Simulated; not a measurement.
`COCOC` and `COCOC=O` differ in one atom or group.

PBE0-D4/def2-TZVP geometries, multiplicity 1. Each molecule was computed in one conformer, which needn't be the lowest.

```
                           property  `COCOC`
 LUMO energy (PBE0/def2-TZVPP) / eV     1.48
HOMO energy (B3LYP/def2-TZVPP) / eV    -7.62
HOMO–LUMO gap (PBE/def2-TZVPP) / eV     6.89
LUMO energy (B3LYP/def2-TZVPP) / eV     1.13
  HOMO energy (PBE/def2-TZVPP) / eV    -6.23
  LUMO energy (PBE/def2-TZVPP) / eV     0.66
```

What does the change do to each property? (Estimate.)

The program gave:
```
                           property  `COCOC=O`  shift
 LUMO energy (PBE0/def2-TZVPP) / eV      -0.01  -1.49
HOMO energy (B3LYP/def2-TZVPP) / eV      -7.88  -0.26
HOMO–LUMO gap (PBE/def2-TZVPP) / eV       5.31  -1.58
LUMO energy (B3LYP/def2-TZVPP) / eV      -0.32  -1.45
  HOMO energy (PBE/def2-TZVPP) / eV      -6.47  -0.24
  LUMO energy (PBE/def2-TZVPP) / eV      -1.16  -1.82
```

With PBE0 the HOMO falls by 0.26 eV and the LUMO falls by 1.49 eV, so the gap narrows by about 1.23 eV. PBE moves the HOMO by -0.24 eV and ωB97M-V by -0.23 eV. The zero-point energy changes by -47.2 kJ/mol with -3 modes.

B3LYP here is the variant with VWN-RPA as its local correlation; programs differ in this.

Positive LUMOs are unbound, so they and the gaps depend on the basis.

Wall-clock times of runs on species here (12 to 13 atoms): PBE0-D4/def2-TZVPP single point (2 runs), 2.2 to 3.5 s each; B97M-V/def2-TZVPP single point (2 runs), 7.5 s each; PBE0-D4/def2-TZVP relaxation (2 runs), 16 to 37 s each; PBE0-D4/def2-TZVP vibrational analysis (2 runs), 2.2 to 3.2 min each. They ran on 4 threads of Arm Neoverse V2 (where recorded). Some hosts were shared, and the program was a development build.
